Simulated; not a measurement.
fcc Pb was calculated with LDA (PAW).

Numerical settings: plane-wave cutoff 520 eV, 22×22×22 k mesh, Fermi–Dirac smearing of a width set by the program, scalar-relativistic PAW data made under PBE.

Computed at the level's own relaxed cell.

Hill averages of the elastic tensor: K = 52.2 GPa, G = 12.7 GPa. Volume 29.049 Å³/atom, mean atomic mass 207.200 u.

Work out the density, the sound velocities of a polycrystal and the elastic Debye temperature at this level.

ρ = 1.66054 × 207.200/29.049 = 11.844 g/cm³. v_l = √[(K + 4G/3)/ρ] = 2.416 km/s and v_t = √(G/ρ) = 1.036 km/s. The mean follows from 3/v_m³ = 1/v_l³ + 2/v_t³: v_m = 1.171 km/s. Θ_D = (ħ/k_B) v_m (6π²/V)^(1/3) = 76.38 K Å s/km × 1.171 × 1.2680 Å⁻¹ = 113 K, counting all atoms of the cell.

The program is a code for electronic structure.
